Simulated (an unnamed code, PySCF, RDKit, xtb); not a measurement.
# Which structure has the formula HPNO+?, part 2 of 2

Given the formula HPNO+ (charge +1) and nothing else, which arrangement of the atoms is the most stable in the gas at 600 K, and what are its properties?

xtb, the unnamed code and PySCF; isolated molecules. Earlier steps stand in the parts before.

### 13 Frequencies after a tight-binding relaxation (GFN2-xTB)

start.xyz reads:

```xyz
4
c129a
N     -1.488075    -0.272314    -2.015431
O     -2.743781    -0.447285    -2.051868
P     -0.054896     0.029050    -2.130825
H     -3.029141    -0.988337    -1.286089
```

The run is started by

```sh
$ xtb start.xyz --gfn 2 --ohess tight --chrg 1
```

Output, shortened:

```text
* xtb version 6.7.1
[...]
          :  # basis functions                  19          :
[...]
          :  # electrons                        16          :
[...]
          :  Hamiltonian                  GFN2-xTB          :
[...]
          :  net charge                          1          :
          :  unpaired electrons                  0          :
[...]
   *** convergence criteria satisfied after 13 iterations ***
[...]
   *** GEOMETRY OPTIMIZATION CONVERGED AFTER 9 ITERATIONS ***
[...]
   *** convergence criteria satisfied after 3 iterations ***
[...]
         ::                     SUMMARY                     ::
         :::::::::::::::::::::::::::::::::::::::::::::::::::::
         :: total energy              -9.495173116109 Eh    ::
         :: gradient norm              0.000098114215 Eh/a0 ::
         :: HOMO-LUMO gap              3.543556461469 eV    ::
         ::.................................................::
         :: SCC energy                -9.580914966155 Eh    ::
         :: -> isotropic ES            0.121846075510 Eh    ::
         :: -> anisotropic ES         -0.008678008087 Eh    ::
         :: -> anisotropic XC          0.005943493011 Eh    ::
         :: -> dispersion             -0.001304993864 Eh    ::
         :: repulsion energy           0.085741850046 Eh    ::
         :: add. restraining           0.000000000000 Eh    ::
         :: total charge               1.000000000000 e     ::
         :::::::::::::::::::::::::::::::::::::::::::::::::::::
[...]
         8        2.0000           -0.6598250             -17.9548 (HOMO)
         9                         -0.5296018             -14.4112 (LUMO)
[...]
     #   Z          covCN         q      C6AA      α(0)
     1   7 N        1.783     0.095    20.210     6.658
     2   8 O        1.744    -0.184    17.074     5.579
     3  15 P        0.880     0.709   154.631    23.111
     4   1 H        0.803     0.380     0.524     1.137
[...]
molecular dipole:
                 x           y           z       tot (Debye)
 q only:       -1.580      -0.542      -3.466
   full:       -1.850      -0.699      -3.290       9.755
molecular quadrupole (traceless):
[...]
          | TOTAL ENERGY               -9.495173116110 Eh   |
          | TOTAL ENTHALPY             -9.472755839736 Eh   |
          | TOTAL FREE ENERGY          -9.501865260524 Eh   |
          | GRADIENT NORM               0.000097914661 Eh/α |
[...]
```

### 14 Electronic excitations (TD-CAM-B3LYP/def2-SVPD)

An in-house driver calls PySCF's response routines at TD-CAM-B3LYP/def2-SVPD; it has no typed input.

Output:

```text
coarse grid: 4392 points
cycle   1  E = -471.1892799737  dE =  8.435e-01  |g| = 4.830e-01  |ddm| = 2.548e+00
cycle   2  E = -471.1826188566  dE =  6.661e-03  |g| = 5.732e-01  |ddm| = 9.226e-01
cycle   3  E = -471.2407712290  dE = -5.815e-02  |g| = 9.995e-02  |ddm| = 4.218e-01
cycle   4  E = -471.2423044099  dE = -1.533e-03  |g| = 4.550e-02  |ddm| = 1.516e-01
cycle   5  E = -471.2427719425  dE = -4.675e-04  |g| = 1.402e-02  |ddm| = 4.579e-02
cycle   6  E = -471.2428187926  dE = -4.685e-05  |g| = 1.176e-03  |ddm| = 1.463e-02
cycle   7  E = -471.2428204210  dE = -1.628e-06  |g| = 4.882e-04  |ddm| = 3.978e-03
final grid: 39504 points
cycle   8  E = -471.3035760505  dE = -7.614e-06  |g| = 1.552e-03  |ddm| = 1.752e-02
cycle   9  E = -471.3035749580  dE =  1.093e-06  |g| = 2.715e-03  |ddm| = 2.900e-03
cycle  10  E = -471.3035765950  dE = -1.637e-06  |g| = 2.798e-04  |ddm| = 2.066e-03
cycle  11  E = -471.3035766121  dE = -1.710e-08  |g| = 1.837e-04  |ddm| = 3.737e-04
cycle  12  E = -471.3035766204  dE = -8.238e-09  |g| = 2.745e-05  |ddm| = 1.621e-04
cycle  13  E = -471.3035766212  dE = -8.357e-10  |g| = 1.087e-05  |ddm| = 7.120e-05
converged SCF energy = -471.3035766212

Static polarisability (au): isotropic 29.815, principal 20.561 21.335 47.550

Singlet excitations
state   eV       nm        f      main configurations
  1   4.1176    301.1   0.00000   H->L 0.97
  2   5.0107    247.4   0.00942   H->L+1 0.57, H-1->L 0.42
  3   5.5115    225.0   0.00007   H-1->L+1 0.97
  4   8.2070    151.1   0.66417   H-1->L 0.52, H->L+1 0.39
  5   8.2941    149.5   0.00099   H->L+2 0.94
  6   8.8681    139.8   0.07777   H-2->L 0.92
  7   8.9287    138.9   0.00219   H->L+3 0.65, H-2->L+1 0.31
  8   9.3745    132.3   0.08639   H-2->L+1 0.61, H->L+3 0.28

Triplet excitations (Tamm-Dancoff, eV): 3.5007 3.6863 4.2941
```

The roots found:

```
excited state  energy (eV)  strength
            1        4.118    0.0000
            2        5.011    0.0094
            3        5.511    0.0001
            4        8.207    0.6642
            5        8.294    0.0010
            6        8.868    0.0778
            7        8.929    0.0022
            8        9.374    0.0864
```

### 15 NMR shieldings (GIAO PBE0/pcSseg-1)

An in-house driver calls PySCF's response routines at GIAO PBE0/pcSseg-1; it has no typed input.

Output:

```text
coarse grid: 4392 points
cycle   1  E = -471.1724402187  dE =  8.808e-01  |g| = 4.609e-01  |ddm| = 2.059e+00
cycle   2  E = -471.1161503609  dE =  5.629e-02  |g| = 7.174e-01  |ddm| = 8.007e-01
cycle   3  E = -471.2094043865  dE = -9.325e-02  |g| = 1.719e-01  |ddm| = 4.820e-01
cycle   4  E = -471.2116161878  dE = -2.212e-03  |g| = 1.300e-01  |ddm| = 1.691e-01
cycle   5  E = -471.2154740576  dE = -3.858e-03  |g| = 2.300e-02  |ddm| = 9.858e-02
cycle   6  E = -471.2156112151  dE = -1.372e-04  |g| = 2.218e-03  |ddm| = 2.091e-02
cycle   7  E = -471.2156127690  dE = -1.554e-06  |g| = 3.855e-04  |ddm| = 2.769e-03
final grid: 39504 points
cycle   8  E = -471.2420351095  dE = -3.167e-06  |g| = 7.777e-03  |ddm| = 1.208e-02
cycle   9  E = -471.2419942067  dE =  4.090e-05  |g| = 1.601e-02  |ddm| = 1.150e-02
cycle  10  E = -471.2420438230  dE = -4.962e-05  |g| = 3.216e-03  |ddm| = 9.520e-03
cycle  11  E = -471.2420462106  dE = -2.388e-06  |g| = 3.201e-04  |ddm| = 2.326e-03
cycle  12  E = -471.2420462366  dE = -2.592e-08  |g| = 3.768e-05  |ddm| = 3.170e-04
cycle  13  E = -471.2420462369  dE = -3.182e-10  |g| = 5.239e-06  |ddm| = 3.792e-05
converged SCF energy = -471.2420462369

GIAO shielding tensors (ppm)
atom      isotropic    diamagn.    paramagn.     s11        s22        s33       span
  0 N        8.072     321.679    -313.607   -194.698   -146.521    365.437    560.135
  1 O      136.221     381.899    -245.679    -50.700     92.743    366.620    417.321
  2 P      448.571     964.957    -516.386    215.248    268.524    861.941    646.693
  3 H       22.900      28.683      -5.782     17.373     17.913     33.414     16.041
```

Isotropic shieldings, averaged over atoms that the bond graph makes equivalent (absolute, not shifts):

| atoms | shielding (ppm) |
| --- | --- |
| N1 | 8.1 |
| O2 | 136.2 |
| P3 | 448.6 |
| H4 | 22.90 |

### 16 One electron fewer at the same geometry (PBE0/def2-TZVPD)

input.yaml reads:

```yaml
crystal:
  periodic: [false, false, false]
  atoms:
    - {symbol: N, position_ang: [-1.488075, -0.272314, -2.015431]}
    - {symbol: O, position_ang: [-2.743781, -0.447285, -2.051868]}
    - {symbol: P, position_ang: [-0.054896, 0.029050, -2.130825]}
    - {symbol: H, position_ang: [-3.029141, -0.988337, -1.286089]}
basis:
  gaussian: {orbitals: def2-TZVPD}
total_charge: 2
magnetization: {spin_polarized: true, initial_magnetization: 1}
hamiltonian: {xc: pbe0}
```

The run is started by

```sh
$ dft run input.yaml --threads 1 --pin off --max-ram 2610MiB --events-out events.jsonl --progress --plain --runs-dir runs
```

Output:

```text
Warning: RAYON_NUM_THREADS=1 ignored (pool sized by the plan → 1); use --threads N
[... 2 set-up lines as earlier in the session ...]
  parameter a = 0.25
  parameter kappa = 0.804
  parameter beta = 0.06672455060314922
  exchange = (1 - a)*pbe_x(kappa = kappa, mu = beta*pi^2/3) + a*exact_x
  correlation = pbe_c(beta = beta)
706 factors; their error is unknown
mean field evaluation 1: about -12752.9147 eV, gradient 1.1e2 eV
mean field evaluation 2: about -12269.7134 eV, gradient 2.6e2 eV
mean field evaluation 4: about -12786.1175 eV, gradient 7.6e1 eV
mean field evaluation 8: about -12807.9898 eV, gradient 3.6e-1 eV
mean field evaluation 16: about -12808.0311 eV, gradient 1.6e-3 eV
mean field evaluation 32: about -12806.8360 eV, gradient 4.0e-1 eV
mean field -12808.03113449 eV, -470.6864625972 hartree, gradient 2.6e-5 eV, S^2 0.757650; 3 other end points of the search recorded, 0 dependent functions left out
reference -12808.03115503 eV, -470.6864633520 hartree; 15, 14 occupied and 114, 115 virtual orbitals, 706 factors
Total energy: -12808.03115503 eV, -470.6864633520 hartree
```

It took 22 s on 1 thread of Intel Xeon at 2.50GHz (Skylake/Cascade Lake), shared host.

Difference from the parent: 17.86 eV.

### 17 One electron more at the same geometry (PBE0/def2-TZVPD)

input.yaml reads:

```yaml
crystal:
  periodic: [false, false, false]
  atoms:
    - {symbol: "N", position_ang: [-1.488075, -0.272314, -2.015431]}
    - {symbol: O, position_ang: [-2.743781, -0.447285, -2.051868]}
    - {symbol: P, position_ang: [-0.054896, 0.029050, -2.130825]}
    - {symbol: H, position_ang: [-3.029141, -0.988337, -1.286089]}
basis:
  gaussian: {orbitals: def2-TZVPD}
scf: {lower_state_search: off}
hamiltonian: {xc: pbe0}
magnetization: {spin_polarized: true, initial_magnetization: 1}
```

The run is started by

```sh
$ dft run input.yaml --threads 1 --pin off --max-ram 2610MiB --events-out events.jsonl --progress --plain --runs-dir runs
```

Output, shortened:

```text
Warning: RAYON_NUM_THREADS=1 ignored (pool sized by the plan → 1); use --threads N
[... 2 set-up lines as earlier in the session ...]
[...]
706 factors; their error is unknown
[...]
mean field -12832.61809219 eV, -471.5900166272 hartree, gradient 5.6e-6 eV, S^2 0.756146; 0 other end points of the search recorded, 0 dependent functions left out
reference -12832.61812567 eV, -471.5900178573 hartree; 16, 15 occupied and 113, 114 virtual orbitals, 706 factors
Total energy: -12832.61812567 eV, -471.5900178573 hartree
Checks for a lower state left out: stability, starts, cluster_reference, orbital_swaps, neighbouring_geometries, increment
```

Wall time 5.4 s (1 thread of Intel Xeon at 2.50GHz (Skylake/Cascade Lake), shared host).

Parent less the species with the added electron: 6.73 eV.

### 18 The triplet at the same geometry (PBE0/def2-TZVPD)

input.yaml reads:

```yaml
crystal:
  periodic: [false, false, false]
  atoms:
    - symbol: "N"
      position_ang: [-1.488075, -0.272314, -2.015431]
    - symbol: O
      position_ang: [-2.743781, -0.447285, -2.051868]
    - symbol: P
      position_ang: [-0.054896, 0.029050, -2.130825]
    - symbol: H
      position_ang: [-3.029141, -0.988337, -1.286089]
basis:
  gaussian: {orbitals: def2-TZVPD}
total_charge: 1
magnetization: {spin_polarized: true, initial_magnetization: 2}
hamiltonian: {xc: {name: PBE0}}
```

The run is started by

```sh
$ dft run input.yaml --threads 1 --pin off --max-ram 2610MiB --events-out events.jsonl --progress --plain --runs-dir runs
```

Output, shortened:

```text
Warning: RAYON_NUM_THREADS=1 ignored (pool sized by the plan → 1); use --threads N
[... 7 set-up lines as earlier in the session ...]
706 factors; their error is unknown
mean field evaluation 1: about -12781.1370 eV, gradient 9.2e1 eV
mean field evaluation 2: about -12407.0193 eV, gradient 2.4e2 eV
mean field evaluation 4: about -12813.1671 eV, gradient 4.9e1 eV
mean field evaluation 8: about -12822.1370 eV, gradient 2.0e-1 eV
mean field evaluation 16: about -12822.1778 eV, gradient 4.5e-4 eV
mean field evaluation 32: about -12822.3883 eV, gradient 1.6e-2 eV
mean field evaluation 64: about -12822.3828 eV, gradient 3.5e-1 eV
mean field -12822.38834837 eV, -471.2140804757 hartree, gradient 6.6e-6 eV, S^2 2.012023; 4 other end points of the search recorded, 0 dependent functions left out
reference -12822.38837541 eV, -471.2140814693 hartree; 16, 14 occupied and 113, 115 virtual orbitals, 706 factors
Total energy: -12822.38837541 eV, -471.2140814693 hartree
```

Wall time 42 s (1 thread of Intel Xeon at 2.50GHz (Skylake/Cascade Lake), shared host).

It lies 3.50 eV above the singlet.

### 19 Stability of the closed-shell solution (PBE0/def2-SVP)

mol.xyz reads:

```xyz
4
HNOP
N     -1.488075    -0.272314    -2.015431
O     -2.743781    -0.447285    -2.051868
P     -0.054896     0.029050    -2.130825
H     -3.029141    -0.988337    -1.286089
```

calc.py reads:

```python
# O[N+]#P
from pyscf import gto, dft

mol = gto.M(
    atom='mol.xyz',
    spin=0,
    basis='def2-svp',
    charge=1,
    max_memory=1860,
    verbose=3,
)

mf = dft.RKS(mol, xc='pbe0')
mf = mf.density_fit(auxbasis='def2-universal-jkfit')
mf.max_cycle = 100
mf.grids.level = 3
mf.kernel()
if not mf.converged:
    mf = mf.newton().run(mf.mo_coeff, mf.mo_occ)

e_tot = mf.e_tot
print('E(%s) = %.9f' % ('PBE0', e_tot))
mo_i, mo_e, stable_i, stable_e = mf.stability(internal=True, external=True, return_status=True)
print('stable: internal', stable_i, 'external', stable_e)
```

The run is started by

```sh
$ OMP_NUM_THREADS=1 python calc.py
```

Output:

```text
converged SCF energy = -471.066180708723
E(PBE0) = -471.066180709
<class 'pyscf.df.df_jk.DFRKS'> wavefunction is stable in the internal stability analysis
<class 'pyscf.df.df_jk.DFRKS'> wavefunction is stable in the real -> complex stability analysis
<class 'pyscf.df.df_jk.DFRKS'> wavefunction is stable in the RHF/RKS -> UHF/UKS stability analysis
stable: internal True external True
```

### 20 Summary of results

What follows sums up all 2 parts.

| quantity | value |
| --- | --- |
| lowest structure found | O[N+]#P, singlet |
| next finalist | [NH+]1=PO1, singlet, 20.6 kcal/mol higher in G |
| share at equilibrium, among the finalists | 100.0 % |
| funnel | 14 starts, 7 minima at GFN2-xTB, 7 screening runs, 3 relaxed, 3 ranked |
| harmonic wavenumbers, lowest and highest (PBE0-D4/def2-TZVP) | 374 and 3619 cm⁻¹ |
| rotational constants, same geometry | 21.62, 0.1956, 0.1939 cm⁻¹ |
| HOMO energy (PBE0/def2-TZVPD) | -15.25 eV |
| LUMO energy (PBE0/def2-TZVPD) | -9.17 eV |
| HOMO–LUMO gap (PBE0/def2-TZVPD) | 6.08 eV |
| lowest excitation (TD-CAM-B3LYP/def2-SVPD) | 4.12 eV (f = 0.000) |
| strongest of the states computed, same level | 8.21 eV (f = 0.664) |
| lowest triplet excitation, same level, Tamm-Dancoff | 3.50 eV |
| vertical ionisation energy | 17.86 eV |
| vertical recombination energy (electron added) | 6.73 eV |
| vertical triplet less singlet | +3.50 eV |

What this shows: The search ends on `O[N+]#P`. Among the finalists first place is clear (20.6 kcal/mol); structures outside the list aren't covered. GFN2-xTB, HF/STO-3G, r2SCAN-D4/def2-SVP, PBE0-D4/def2-TZVP, HF/def2-TZVPP and MP2/def2-TZVPP already put its bonding pattern lowest among the structures in one piece. A large T1 diagnostic among the finalists warns that one reference determinant may not suffice. It concerns: the winner; the finalist [NH+]1=PO1 (singlet); the finalist O=[N+]=P (singlet). Lowest found is not proven lowest: the search is finite, and each finalist counts with one conformer.
